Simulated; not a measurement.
A nudged elastic band was laid between two geometries of H6N2Si (9 atoms, charge 0, multiplicity 1).

Theory: RKS PBE0-D4/def2-mTZVP.

- movable images: 7
- climbing image: yes
- spring: 5.0 eV/Å²
- optimiser: quadratic models (default)
- start path: through a guess of the saddle point
- force threshold: 0.05 eV/Å
- iteration limit: 60
- end points: relaxed

Image 0:

```xyz
9
Properties=species:S:1:pos:R:3
Si -0.082 -0.397 -0.427
H -1.306 -1.235 -0.512
H 0.906 -0.643 -1.510
N -0.611 1.228 -0.666
N 0.692 -0.892 1.036
H -1.418 1.594 -0.181
H 0.041 1.968 -0.883
H 1.624 -0.578 1.266
H 0.153 -1.044 1.876
```

Image 8:

```xyz
9
Properties=species:S:1:pos:R:3
Si 1.181 0.991 0.198
H -0.286 -1.851 -1.275
H -0.686 -2.241 -1.769
N -0.370 1.591 -0.250
N 0.711 -0.402 1.098
H -1.276 1.195 -0.032
H -0.455 2.429 -0.805
H 1.407 -0.996 1.525
H -0.227 -0.718 1.310
```

**Question.** Which bonds break or form, and what moves?

**Answer.** Bonds broken: Si1–H2, Si1–H3. Bonds formed: H2–H3. H6N2Si becomes H2 + H4N2Si.

**Question.** What energy profile does the band end with?

**Answer.** The forces met the threshold. The highest image is number 3 of 0 to 8, 72.4 kcal/mol above the first end and 41.1 kcal/mol above the last; the last end lies 31.4 kcal/mol above the first. Neighbouring images differ by up to 1.5 eV, so the band resolves the path poorly. A vibrational analysis at the climbing image gives one clearly imaginary mode, 1236i cm⁻¹: a first-order saddle point. The orbitals stay closed-shell, which can raise the energy where a bond breaks towards radicals; this wasn't checked here.

```json
{"image": "0", "path coordinate (Å)": "0.00", "energy (kcal/mol)": "0.0", "Si1–H2 (Å)": "1.49", "Si1–H3 (Å)": "1.49", "H2–H3 (Å)": "2.50"}
{"image": "1", "path coordinate (Å)": "0.52", "energy (kcal/mol)": "6.6", "Si1–H2 (Å)": "1.47", "Si1–H3 (Å)": "1.47", "H2–H3 (Å)": "2.20"}
{"image": "2", "path coordinate (Å)": "1.03", "energy (kcal/mol)": "37.1", "Si1–H2 (Å)": "1.49", "Si1–H3 (Å)": "1.45", "H2–H3 (Å)": "1.65"}
{"image": "3", "path coordinate (Å)": "1.55", "energy (kcal/mol)": "72.4", "Si1–H2 (Å)": "1.71", "Si1–H3 (Å)": "1.53", "H2–H3 (Å)": "1.12"}
{"image": "4", "path coordinate (Å)": "2.17", "energy (kcal/mol)": "48.2", "Si1–H2 (Å)": "2.26", "Si1–H3 (Å)": "2.05", "H2–H3 (Å)": "0.77"}
{"image": "5", "path coordinate (Å)": "2.79", "energy (kcal/mol)": "35.9", "Si1–H2 (Å)": "2.82", "Si1–H3 (Å)": "2.65", "H2–H3 (Å)": "0.74"}
{"image": "6", "path coordinate (Å)": "3.41", "energy (kcal/mol)": "32.2", "Si1–H2 (Å)": "3.23", "Si1–H3 (Å)": "3.35", "H2–H3 (Å)": "0.74"}
{"image": "7", "path coordinate (Å)": "4.03", "energy (kcal/mol)": "31.5", "Si1–H2 (Å)": "3.30", "Si1–H3 (Å)": "3.95", "H2–H3 (Å)": "0.74"}
{"image": "8", "path coordinate (Å)": "4.65", "energy (kcal/mol)": "31.4", "Si1–H2 (Å)": "3.52", "Si1–H3 (Å)": "4.22", "H2–H3 (Å)": "0.75"}
```

**Question.** What is the geometry of the highest image?

**Answer.** 
```xyz
9
Properties=species:S:1:pos:R:3
Si 0.474 -0.082 -0.459
H -0.779 -1.183 -0.854
H 0.126 -1.138 -1.505
N -0.567 1.285 -0.603
N 0.715 -0.813 1.086
H -1.423 1.409 -0.085
H -0.171 2.171 -0.874
H 1.629 -0.756 1.505
H -0.004 -0.893 1.789
```

Run time: 110 s on 2 threads of Arm Neoverse V2, with other jobs on the host, peak memory 0.14 GiB.
